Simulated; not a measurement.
Input:

Input:
```yaml
crystal:
  periodic: [false, false, false]
  atoms:
    - {symbol: C, position_ang: [0.00521638, -0.17027709, -0.33328643]}
    - {symbol: C, position_ang: [-0.01052946, 0.18692732, 0.99931659]}
    - {symbol: F, position_ang: [1.10857734, -0.14681244, -1.04645536]}
    - {symbol: F, position_ang: [-1.08739666, -0.18149448, -1.06310615]}
    - {symbol: N, position_ang: [-0.02267823, 0.40783727, 2.14141037]}
basis:
  gaussian:
    orbitals: 6-31G
magnetization: {spin_polarized: true, initial_magnetization: 1}
correlation: {method: ccsd_t, electrons: outside_noble_gas}
```

Q: What final total energy does it print?

A: -329.38877 Eh (CCSD(T)/6-31G). The basis has 45 functions.

It need not be the lowest isomer of its formula.

The determinant is spin-contaminated: <S^2> is 1.03 against 0.75 for a pure state.
